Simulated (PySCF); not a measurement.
# C5H12S (2-methyl-1-butanethiol): levels of theory compared

Wanted: a comparison of 4 runs (B3LYP/6-31G*, BHLYP/6-31G*, M06-2X/6-31G*, r2SCAN/6-31G*) of C5H12S (2-methyl-1-butanethiol). The job is set up through a Python script.

The calculation is run with PySCF 2.14.0.

1 further run of the same task is left out (set aside as unsound or not needed).

## (1) The molecule

C5H12S has 18 atoms, charge 0, and is taken as a singlet. SMILES: `CCC(C)CS`. The coordinates come from a GFN2-xTB relaxation. This is one conformer, not always the lowest.

Some bond lengths: C1–C2 1.524 Å, C2–C3 1.532 Å, C3–C4 1.528 Å, C3–C5 1.527 Å, C5–S6 1.825 Å, C1–H7 1.087 Å, C1–H8 1.087 Å, C1–H9 1.088 Å, C2–H10 1.093 Å, C2–H11 1.093 Å, C3–H12 1.097 Å, C4–H13 1.088 Å, C4–H14 1.088 Å, C4–H15 1.086 Å, C5–H16 1.091 Å, C5–H17 1.090 Å. Some angles: C1–C2–C3 113.3°, C2–C3–C4 111.9°, C2–C3–C5 110.5°, C4–C3–C5 108.7°, C3–C5–S6 113.6°, C1–C2–H10 108.7°, C1–C2–H11 109.5°, C3–C2–H10 108.4°, C3–C2–H11 109.0°, C2–C1–H7 110.1°.

## (2) The energy at B3LYP/6-31G(d) (spherical functions) (run 1)

calc.py

```python
from pyscf import gto, dft

system = gto.Mole()
system.atom = [
    ('C', (-1.809560, -1.152540, -0.343980)),
    ('C', (-0.326550, -1.030380, -0.016080)),
    ('C', (0.186140, 0.412540, -0.052780)),
    ('C', (-0.367400, 1.243640, 1.103510)),
    ('C', (1.711790, 0.439620, 0.009810)),
    ('S', (2.517010, -0.337260, -1.432540)),
    ('H', (-2.098510, -2.200320, -0.380220)),
    ('H', (-2.422040, -0.660070, 0.407040)),
    ('H', (-2.025330, -0.705760, -1.312430)),
    ('H', (0.242020, -1.617350, -0.741330)),
    ('H', (-0.135110, -1.451450, 0.973830)),
    ('H', (-0.130300, 0.871800, -0.997600)),
    ('H', (-0.085350, 0.801610, 2.056820)),
    ('H', (0.021880, 2.259020, 1.066530)),
    ('H', (-1.451150, 1.295480, 1.052850)),
    ('H', (2.085660, 1.461800, 0.079630)),
    ('H', (2.073130, -0.127060, 0.867950)),
    ('H', (2.013670, 0.496680, -2.341030)),
]
system.spin = 0
system.charge = 0
system.max_memory = 1860
system.verbose = 4
system.basis = '6-31g*'
system.build()

calc0 = dft.RKS(system, xc='b3lyp')
calc0.grids.level = 5
calc0.conv_tol = 1e-10
calc0.kernel()
if not calc0.converged:
    calc0 = calc0.newton().run(calc0.mo_coeff, calc0.mo_occ)

energy = calc0.e_tot
print(f'total energy: {energy:.8f} hartree')
```

The run is started by

```console
$ OMP_NUM_THREADS=1 python calc.py
```

What it wrote:

```text
PySCF version 2.14.0

[... 86 lines left out ...]
converged SCF energy = -595.945141706919
total energy: -595.94514171 hartree
```

It took 57 s on 1 thread of Intel Xeon at 2.70GHz, shared host; peak memory 0.63 GiB.

## (3) The energy at BHLYP/6-31G(d) (spherical functions) (run 2)

job.py

```python
# CCC(C)CS
from pyscf import gto, dft

mol = gto.Mole()
mol.atom = [
    ('C', (-1.809560, -1.152540, -0.343980)),
    ('C', (-0.326550, -1.030380, -0.016080)),
    ('C', (0.186140, 0.412540, -0.052780)),
    ('C', (-0.367400, 1.243640, 1.103510)),
    ('C', (1.711790, 0.439620, 0.009810)),
    ('S', (2.517010, -0.337260, -1.432540)),
    ('H', (-2.098510, -2.200320, -0.380220)),
    ('H', (-2.422040, -0.660070, 0.407040)),
    ('H', (-2.025330, -0.705760, -1.312430)),
    ('H', (0.242020, -1.617350, -0.741330)),
    ('H', (-0.135110, -1.451450, 0.973830)),
    ('H', (-0.130300, 0.871800, -0.997600)),
    ('H', (-0.085350, 0.801610, 2.056820)),
    ('H', (0.021880, 2.259020, 1.066530)),
    ('H', (-1.451150, 1.295480, 1.052850)),
    ('H', (2.085660, 1.461800, 0.079630)),
    ('H', (2.073130, -0.127060, 0.867950)),
    ('H', (2.013670, 0.496680, -2.341030)),
]
mol.verbose = 4
mol.max_memory = 1860
mol.spin = 0
mol.basis = '6-31g*'
mol.build()

calc0 = dft.RKS(mol, xc='bhandhlyp')
calc0.conv_tol = 1e-10
calc0.grids.level = 5
calc0.kernel()
if not calc0.converged:
    calc0 = calc0.newton().run(calc0.mo_coeff, calc0.mo_occ)

etot = calc0.e_tot
print('E = %.10f Eh' % etot)
```

The run is started by

```console
$ OMP_NUM_THREADS=1 python job.py
```

What it wrote:

```text
PySCF version 2.14.0

[... 86 lines left out ...]
converged SCF energy = -595.791958677311
E = -595.7919586773 Eh
```

Run time: 58 s. Hardware: 1 thread of Intel Xeon at 2.70GHz, shared host; peak memory 0.63 GiB.

Run 3 isn't shown in full; the table further down has it.

## (4) A single-point energy at r2SCAN/6-31G(d) (spherical functions) (run 4)

run.py

```python
from pyscf import gto, dft

mol = gto.Mole()
mol.atom = '''
C     -3.419573    -2.177985    -0.650028
C     -0.617090    -1.947136    -0.030387
C      0.351754     0.779588    -0.099740
C     -0.694285     2.350139     2.085332
C      3.234814     0.830761     0.018538
S      4.756460    -0.637329    -2.707108
H     -3.965609    -4.158002    -0.718512
H     -4.576992    -1.247352     0.769194
H     -3.827319    -1.333693    -2.480133
H      0.457352    -3.056349    -1.400911
H     -0.255321    -2.742843     1.840272
H     -0.246231     1.647463    -1.885191
H     -0.161288     1.514823     3.886826
H      0.041347     4.268929     2.015450
H     -2.742276     2.448102     1.989598
H      3.941326     2.762402     0.150479
H      3.917648    -0.240109     1.640188
H      3.805285     0.938589    -4.423906
'''
mol.max_memory = 1860
mol.basis = '6-31g*'
mol.unit = 'bohr'
mol.verbose = 3
mol.build()

mf = dft.RKS(mol)
mf.xc = 'r2scan'
mf.grids.level = 5
mf.conv_tol = 1e-10
mf.kernel()
if not mf.converged:
    mf = mf.newton().run(mf.mo_coeff, mf.mo_occ)

etot = mf.e_tot
print('E = %.10f Eh' % etot)
```

The run is started by

```console
$ OMP_NUM_THREADS=1 python run.py
```

What it wrote:

```text
converged SCF energy = -595.762689675386
E = -595.7626896754 Eh
```

It took 87 s on 1 thread of Intel Xeon at 2.70GHz, shared host; peak memory 0.68 GiB.

## (5) The series

```csv
run,level,energy (Eh),dipole moment (D),HOMO energy (eV),LUMO energy (eV),wall time
1,B3LYP/6-31G* (spherical functions),-595.945142,1.78,-6.30,0.91,57 s
2,BHLYP/6-31G* (spherical functions),-595.791959,1.79,-7.70,2.22,58 s
3,M06-2X/6-31G* (spherical functions),-595.795656,1.78,-7.78,2.04,86 s
4,r2SCAN/6-31G* (spherical functions),-595.762690,1.88,-5.59,0.39,87 s
```

## (6) What came out

```
            quantity          value
 run 4: total energy  -595.76269 Eh
run 4: dipole moment         1.88 D
  run 4: HOMO energy       -5.59 eV
  run 4: LUMO energy        0.39 eV
run 4: HOMO–LUMO gap        5.98 eV
```

What this shows: The dipole moment (its size) runs from 1.78 D (B3LYP/6-31G*) to 1.88 D (r2SCAN/6-31G*). The HOMO–LUMO gap runs from 5.98 eV (r2SCAN/6-31G*) to 9.92 eV (BHLYP/6-31G*). Totals of different functionals can't be ranked against each other. All runs together took 4.8 min, the longest 87 s.
